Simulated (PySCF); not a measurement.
Donors bound to Al(CH3)3. All species are isolated molecules in the gas phase. One relaxed conformer stands for each flexible species; it need not be the lowest. Strings in code marks are SMILES.

The numbers are results of PBE-D3(BJ)/def2-TZVP // PBE0-D3(BJ)/def2-SVP (PySCF), not measurements. All candidates: neutral, multiplicity 1. Excitations are Tamm–Dancoff values on a coarser integration grid. The basis has no diffuse functions, so Rydberg states are missing or too high.

```yaml
S1 excitation (TDA): 3.15 eV
dipole_moment: 1.48 D
HOMO–LUMO gap: 3.15 eV
```

### Question
Identify which member has these values.
(A) [Al(CH3)3(CO)]
(B) `CC#N`
(C) [Al(CH3)3(NH3)]
(D) `CO`

### Answer
A, [Al(CH3)3(CO)]. The others give `CO`: 6.51 eV, 1.58 D, 6.38 eV; `CC#N`: 7.80 eV, 3.95 D, 7.80 eV; [Al(CH3)3(NH3)]: 4.59 eV, 4.86 D, 4.56 eV
